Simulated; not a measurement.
## Nudged elastic band run: CH$_{4}$BCl

Input:

```yaml
crystal:
  periodic: [false, false, false]
  atoms:
    - { symbol: B, position_ang: [0.246663, -0.040811, 0.371977] }
    - { symbol: H, position_ang: [-0.06312, -0.297029, 1.498702] }
    - { symbol: C, position_ang: [1.727327, 0.024828, -0.099239] }
    - { symbol: H, position_ang: [2.189827, -0.962226, 0.05124] }
    - { symbol: H, position_ang: [1.868138, 0.321297, -1.141487] }
    - { symbol: H, position_ang: [2.293992, 0.707697, 0.54969] }
    - { symbol: Cl, position_ang: [-1.092129, 0.246142, -0.730983] }
basis:
  gaussian: { orbitals: "6-31G*" }
hamiltonian:
  xc: pbe0
neb:
  order_check: false
  images: 7
  f_tol: 0.03
  max_iterations: 60
  final_atoms:
    - { symbol: B, position_ang: [-1.60208011, 0.20505066, 0.53146139] }
    - { symbol: H, position_ang: [1.2549355, 0.1536286, 0.63597471] }
    - { symbol: C, position_ang: [2.23864037, -0.00353593, 0.18254007] }
    - { symbol: H, position_ang: [2.384413, -1.06831695, -0.01680616] }
    - { symbol: H, position_ang: [2.30391663, 0.55290623, -0.75619901] }
    - { symbol: H, position_ang: [3.01375299, 0.34766379, 0.8687632] }
    - { symbol: Cl, position_ang: [-2.42288037, -0.18749839, -0.9458342] }
  initial_path:
    images:
      - { positions_ang: [[0.246663, -0.040811, 0.371977], [-0.06312, -0.297029, 1.498702], [1.727327, 0.024828, -0.099239], [2.189827, -0.962226, 0.05124], [1.868138, 0.321297, -1.141487], [2.293992, 0.707697, 0.54969], [-1.092129, 0.246142, -0.730983]] }
      - { positions_ang: [[0.18498347, -0.02777143, 0.27941055], [0.11802484, -0.21930519, 1.4300932], [1.7430095, 0.01663798, -0.02712459], [2.16913303, -0.98649095, 0.04523562], [1.81554262, 0.36433643, -1.05415663], [2.36219758, 0.66229207, 0.60607114], [-1.22219305, 0.19019909, -0.77962929]] }
      - { positions_ang: [[0.12330393, -0.01473186, 0.18684409], [0.29916969, -0.14158138, 1.3614844], [1.75869201, 0.00844797, 0.04498983], [2.14843907, -1.0107559, 0.03923124], [1.76294724, 0.40737586, -0.96682626], [2.43040316, 0.61688714, 0.66245228], [-1.35225709, 0.13425618, -0.82827558]] }
      - { positions_ang: [[0.0616244, -0.00169229, 0.09427764], [0.48031453, -0.06385757, 1.29287561], [1.77437451, 0.00025795, 0.11710424], [2.1277451, -1.03502086, 0.03322685], [1.71035186, 0.45041528, -0.87949589], [2.49860874, 0.57148222, 0.71883341], [-1.48232114, 0.07831327, -0.87692186]] }
      - { positions_ang: [[-5.514e-05, 0.01134728, 0.00171118], [0.66145937, 0.01386623, 1.22426681], [1.79005701, -0.00793207, 0.18921865], [2.10705114, -1.05928581, 0.02722247], [1.65775648, 0.49345471, -0.79216552], [2.56681432, 0.52607729, 0.77521455], [-1.61238518, 0.02237036, -0.92556815]] }
      - { positions_ang: [[-0.40056138, 0.05977312, 0.13414873], [0.8098284, 0.04880683, 1.07719378], [1.90220285, -0.00683303, 0.18754901], [2.1763916, -1.0615436, 0.01621532], [1.81929652, 0.50831759, -0.78317389], [2.67854899, 0.48147391, 0.79860171], [-1.81500898, -0.03009683, -0.93063466]] }
      - { positions_ang: [[-0.80106763, 0.10819897, 0.26658629], [0.95819743, 0.08374742, 0.93012076], [2.01434869, -0.005734, 0.18587936], [2.24573207, -1.06380138, 0.00520816], [1.98083656, 0.52318047, -0.77418226], [2.79028365, 0.43687054, 0.82198888], [-2.01763277, -0.08256402, -0.93570118]] }
      - { positions_ang: [[-1.20157387, 0.15662482, 0.39902384], [1.10656646, 0.11868801, 0.78304774], [2.12649453, -0.00463497, 0.18420972], [2.31507253, -1.06605917, -0.005799], [2.14237659, 0.53804335, -0.76519064], [2.90201832, 0.39226716, 0.84537604], [-2.22025657, -0.1350312, -0.94076769]] }
      - { positions_ang: [[-1.60208011, 0.20505066, 0.53146139], [1.2549355, 0.1536286, 0.63597471], [2.23864037, -0.00353593, 0.18254007], [2.384413, -1.06831695, -0.01680616], [2.30391663, 0.55290623, -0.75619901], [3.01375299, 0.34766379, 0.8687632], [-2.42288037, -0.18749839, -0.9458342]] }
```

Launched with:

```bash
$ dft run input.yaml --threads 1 --pin off --max-ram 2048MiB --backend cpu --events-out ev --progress --plain --runs-dir out
```

Output, in part (warnings, iteration lines, the closing report on the highest movable image, with atoms numbered from 0):

```
NEB end point (image 0): max|allowed force component| = 1.488e-2 eV/Å (the criterion of neb.relax_end_points is 1.000e-2)
NEB end point (image 8): max|allowed force component| = 2.403e-2 eV/Å (the criterion of neb.relax_end_points is 1.000e-2)
NEB iter   1: max|band force component| = 5.621e0 eV/Å  barrier→ = 6.1009 eV  barrier← = 3.0167 eV  Δτ_max = 0.2000 Å  (210 SCF iters)
NEB iter   2: max|band force component| = 2.499e0 eV/Å  barrier→ = 5.1107 eV  barrier← = 2.0265 eV  Δτ_max = 0.1978 Å  (193 SCF iters)
NEB iter   3: max|band force component| = 4.270e0 eV/Å  barrier→ = 5.1318 eV  barrier← = 2.0476 eV  Δτ_max = 0.0999 Å  (191 SCF iters)
NEB iter   4: max|band force component| = 3.469e0 eV/Å  barrier→ = 4.8808 eV  barrier← = 1.7966 eV  Δτ_max = 0.0998 Å  (179 SCF iters)
NEB iter   5: max|band force component| = 1.017e0 eV/Å  barrier→ = 4.7820 eV  barrier← = 1.6978 eV  Δτ_max = 0.2000 Å  (179 SCF iters)
NEB iter   6: max|band force component| = 1.238e0 eV/Å  barrier→ = 4.5912 eV  barrier← = 1.5070 eV  Δτ_max = 0.0892 Å  (180 SCF iters)
NEB iter   7: max|band force component| = 1.218e0 eV/Å  barrier→ = 4.4050 eV  barrier← = 1.3208 eV  Δτ_max = 0.1003 Å  (177 SCF iters)
NEB iter   8: max|band force component| = 9.627e-1 eV/Å  barrier→ = 4.3085 eV  barrier← = 1.2243 eV  Δτ_max = 0.1023 Å  (180 SCF iters)
NEB iter   9: max|band force component| = 1.596e0 eV/Å  barrier→ = 4.3065 eV  barrier← = 1.2223 eV  Δτ_max = 0.0498 Å  (169 SCF iters)
NEB iter  10: max|band force component| = 1.562e0 eV/Å  barrier→ = 4.3085 eV  barrier← = 1.2243 eV  Δτ_max = 0.0251 Å  (171 SCF iters)
NEB iter  11: max|band force component| = 5.594e-1 eV/Å  barrier→ = 4.2853 eV  barrier← = 1.2010 eV  Δτ_max = 0.0499 Å  (169 SCF iters)
NEB iter  12: max|band force component| = 2.450e0 eV/Å  barrier→ = 4.2375 eV  barrier← = 1.1533 eV  CI = image 3  Δτ_max = 0.1001 Å  (167 SCF iters)
NEB iter  13: max|band force component| = 1.406e0 eV/Å  barrier→ = 4.4724 eV  barrier← = 1.3882 eV  CI = image 3  Δτ_max = 0.1993 Å  (180 SCF iters)
NEB iter  14: max|band force component| = 9.330e-1 eV/Å  barrier→ = 4.5916 eV  barrier← = 1.5074 eV  CI = image 3  Δτ_max = 0.1420 Å  (180 SCF iters)
NEB iter  15: max|band force component| = 1.479e-1 eV/Å  barrier→ = 4.5885 eV  barrier← = 1.5043 eV  CI = image 3  Δτ_max = 0.0404 Å  (167 SCF iters)
NEB iter  16: max|band force component| = 1.067e-1 eV/Å  barrier→ = 4.5870 eV  barrier← = 1.5028 eV  CI = image 3  Δτ_max = 0.0207 Å  (164 SCF iters)
NEB iter  17: max|band force component| = 6.356e-2 eV/Å  barrier→ = 4.5867 eV  barrier← = 1.5025 eV  CI = image 3  Δτ_max = 0.0155 Å  (164 SCF iters)
NEB iter  18: max|band force component| = 2.987e-2 eV/Å  barrier→ = 4.5867 eV  barrier← = 1.5024 eV  CI = image 3  Δτ_max = 0.0000 Å  (314 SCF iters)
Total energy: -14290.70075795 eV, -525.1735662697 hartree
Atom 0 at    -0.322369     0.107723     0.532332 Å, force     0.030059     0.007135     0.016187 eV/Å
Atom 1 at     0.747399     0.298839     1.129408 Å, force    -0.014360    -0.007021    -0.014578 eV/Å
Atom 2 at     1.707727     0.012636     0.074070 Å, force    -0.015722     0.014783     0.010517 eV/Å
Atom 3 at     1.756707    -1.026348    -0.257137 Å, force     0.003844    -0.001516    -0.002199 eV/Å
Atom 4 at     1.726355     0.721132    -0.756387 Å, force     0.000370    -0.005681    -0.001832 eV/Å
Atom 5 at     2.509619     0.231303     0.787116 Å, force    -0.001544    -0.004893    -0.001080 eV/Å
Atom 6 at    -0.954741    -0.345387    -1.009503 Å, force    -0.002648    -0.002808    -0.007014 eV/Å
Dipole moment:     0.360134    -0.023723    -0.105178 e Å
```

The forces met the threshold. Neighbouring images differ by up to 3.5 eV, so the band resolves the path poorly. A vibrational analysis at the climbing image gives one clearly imaginary mode, 1395i cm⁻¹: a first-order saddle point. The orbitals stay closed-shell, which can raise the energy where a bond breaks towards radicals; this wasn't checked here.

Final band (atoms are numbered from 1 in the order of the input):

| image | path coordinate (Å) | energy (kJ/mol) | B1–H2 (Å) | B1–C3 (Å) | H2–C3 (Å) |
| --- | --- | --- | --- | --- | --- |
| 0 | 0.00 | 0.0 | 1.20 | 1.56 | 2.42 |
| 1 | 0.74 | 1.0 | 1.20 | 1.56 | 2.44 |
| 2 | 1.48 | 108.7 | 1.14 | 1.59 | 2.00 |
| 3 | 2.22 | 442.5 | 1.24 | 2.08 | 1.46 |
| 4 | 2.81 | 337.2 | 1.73 | 2.57 | 1.13 |
| 5 | 3.40 | 303.4 | 2.32 | 3.12 | 1.10 |
| 6 | 3.99 | 298.2 | 2.80 | 3.56 | 1.09 |
| 7 | 4.57 | 297.8 | 2.86 | 3.74 | 1.09 |
| 8 | 5.16 | 297.6 | 2.86 | 3.86 | 1.09 |

The run took 3.4 min on 1 thread of Arm Neoverse V1, with other jobs on the host, peak memory 0.11 GiB.
